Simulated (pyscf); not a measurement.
Elementary routes open to F–W(F)(=S)=S + HCl in the gas phase (singlet surface):
A. F–W(F)(=S)(SH)–Cl (Cl–H broken; H–S, Cl–W formed)
B. F–W(=S)(=S)–Cl + HF (F–W, Cl–H broken; Cl–W, F–H formed)

Optimised with ωB97X-D3(BJ)/def2-SVP in PySCF.

Q: Rank the routes by free-energy barrier at 600 K, lowest first, for ωB97M-D3(BJ)/def2-TZVP energies (ideal gas, 1 atm, RRHO with modes under 100 cm⁻¹ raised to 100, one conformer, R ln 2 for chiral ones without a mode under 150 cm⁻¹).

A: B (31.3 kcal/mol), A (33.0 kcal/mol)

Route B is the fastest of these, ahead of the next by 1.7 kcal/mol. The most stable products are those of B (ΔG = +0.5 kcal/mol), so kinetics and thermodynamics agree. At 1200 K B is still the fastest. A: On the product side the descent ends in a point that may be a rotor saddle (no frequency run), 2.0 kcal/mol over the lowest minimum found and 25.9 kcal/mol under the saddle at ωB97X-D3(BJ)/def2-TZVP. B: On the reactant side the descent ends in an adduct with a Cl–W contact, 1.4 kcal/mol under the separated species and 7.3 kcal/mol under the saddle at ωB97X-D3(BJ)/def2-TZVP. Only these routes are compared; each barrier is that of the saddle found, and lower ones may exist. Elements past Kr carry the def2 core potentials, without spin-orbit coupling.
